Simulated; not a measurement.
Geometry (Å), basis def2-TZVPD:
```xyz
7

C     -0.00541     0.00515     0.86088
C     -0.00020    -0.64635    -0.49580
C      0.00649     0.64037    -0.50345
H      0.90225     0.00401     1.46237
H     -0.92057     0.01341     1.45085
H     -0.00162    -1.57792    -1.03216
H      0.01472     1.56547    -1.05086
```

Output of a run of the program:

```
Functional definition: wB97X
integrals: 0.05 GiB planned
726 factors; their error is unknown
integrals: 0.09 GiB planned
285 factors; integrals over basis functions are off by at most 4.0e-6 eV
mean field: 0.62 GiB planned
mean field evaluation 1: about -3170.6643 eV, gradient 3.6e1 eV
mean field evaluation 2: about -3172.2718 eV, gradient 2.5e1 eV
mean field evaluation 4: about -3173.6771 eV, gradient 6.0e-1 eV
mean field evaluation 8: about -3173.6592 eV, gradient 5.5e-1 eV
mean field evaluation 16: about -3173.6597 eV, gradient 3.6e-5 eV
mean field -3173.65965665 eV, -116.6298411982 hartree, gradient 2.8e-5 eV, S^2 0.000000; 0 other end points of the search recorded, 0 dependent functions left out
reference -3173.65962771 eV, -116.6298401346 hartree; 11, 11 occupied and 136, 136 virtual orbitals, 726 factors
Total energy: -3173.65962771 eV, -116.6298401346 hartree
```

Problem. Write an input that produces this run.

Solution. One answer among several that fit: 
Input:
```yaml
crystal:
  periodic: [false, false, false]
  atoms:
    - {symbol: C, position_ang: [-0.00541272, 0.00514807, 0.86088345]}
    - {symbol: C, position_ang: [-0.00020344, -0.64634739, -0.49579893]}
    - {symbol: C, position_ang: [0.00648613, 0.64037189, -0.50345144]}
    - {symbol: H, position_ang: [0.90225350, 0.00400638, 1.46236727]}
    - {symbol: H, position_ang: [-0.92057007, 0.01341463, 1.45085018]}
    - {symbol: H, position_ang: [-0.00162276, -1.57792247, -1.03216063]}
    - {symbol: H, position_ang: [0.01471952, 1.56546606, -1.05085530]}
basis:
  gaussian:
    orbitals: def2-TZVPD
hamiltonian:
  xc: {name: wB97X}
```
